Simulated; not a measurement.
Input file:

```yaml
crystal:
  periodic: [false, false, false]
  atoms:
    - {symbol: B, position_ang: [0.064568, 0.023749, 0.913066]}
    - {symbol: B, position_ang: [-0.100306, 0.032123, -0.626740]}
    - {symbol: P, position_ang: [-0.023685, -0.000301, -2.397820]}
    - {symbol: H, position_ang: [0.059423, -0.055571, 2.111494]}
basis:
  gaussian: {orbitals: cc-pVDZ}
magnetization: {spin_polarized: false, initial_magnetization: 2}
correlation: {method: sc_nevpt2, electrons: all, active_space: {window: {electrons: 4, orbitals: 4}, places: [1, 2]}}
```

```sh
$ dft run in.yaml --threads 1 --pin off --events-out ev --progress --plain --max-ram 2393MiB
```

(1) How does this run end?

Results:

(1) Refused. The input was made wrong on purpose (two definitions of the active space), so the run isn't a sound calculation of what was asked.
```
Error: invalid value for `correlation.active_space`: name one of window, places and ras
```

Time and hardware: the run behind this (4 atoms in its input) lasted 0.03 s of wall time on one thread of Intel Xeon Platinum 8581C. The host was shared, so the time is rough. The program was a development build.
